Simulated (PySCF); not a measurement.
PySCF input:

```python
from pyscf import gto, scf, dft

mol = gto.M(
    atom='''
    C     0.01278651    0.10878287    0.77591448
    C    -0.01004020    0.03731449   -0.57342092
    H     0.02491044   -0.93690889    1.17613433
    H    -0.02531590    0.94370798   -1.19774587
    H    -0.01607244   -0.88338326   -1.19334978
    ''',
    basis='def2-tzvpd',
    charge=-1,
    spin=0,
    verbose=4,
)

mf = dft.RKS(mol, xc='pw6b95').density_fit(auxbasis='def2-universal-jkfit')
mf.grids.level = 3
mf.conv_tol = 1e-9
mf.max_cycle = 100
mf.max_memory = 1500
mf.kernel()
if not mf.converged:
    mf = mf.newton()
    mf.kernel(mf.make_rdm1())
mf.analyze()
```

Q: What final total energy does it print?

A: -78.04928 Eh (PW6B95/def2-TZVPD).

It need not be the lowest isomer of its formula. Whether it binds its extra electron was not tested at this geometry.
